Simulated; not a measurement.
We consider zinc-blende HgSe, described by Hartree–Fock (plane waves, PAW).

Numerical settings: plane-wave cutoff 460 eV, 8×8×8 k mesh, Fermi–Dirac smearing 0.01 eV, scalar-relativistic PAW data made under PBE.

On both sides of the equilibrium volume: at 30.618 Å³/atom the pressure is 1.34 GPa and the direct gap at Γ 5.398 eV; at 32.188 Å³/atom they are -1.17 GPa and 5.243 eV. The fitted bulk modulus is 49.7 GPa.

Question: Work out the volume deformation potential of this gap and its pressure coefficient, in two ways.

Answer: a_V = dE_g/d ln V = (5.243 − 5.398)/ln(32.188/30.618) = -3.10 eV. Since dP = −B d ln V, dE_g/dP = −a_V/B = 62 meV/GPa. Straight from the pressures: (5.398 − 5.243)/(1.34 − (-1.17)) = 62 meV/GPa. At this level and over this range the gap at Γ widens under pressure.

Spin–orbit coupling is not included; it would split the top of the valence band at Γ and so narrow this gap somewhat.

Note: the equilibrium volume is over a tenth larger than the published one, as Hartree–Fock leaves out correlation and underbinds the crystal. The wide gap is also the method's: real HgSe is a semimetal without a gap.

The program is an electronic-structure code.
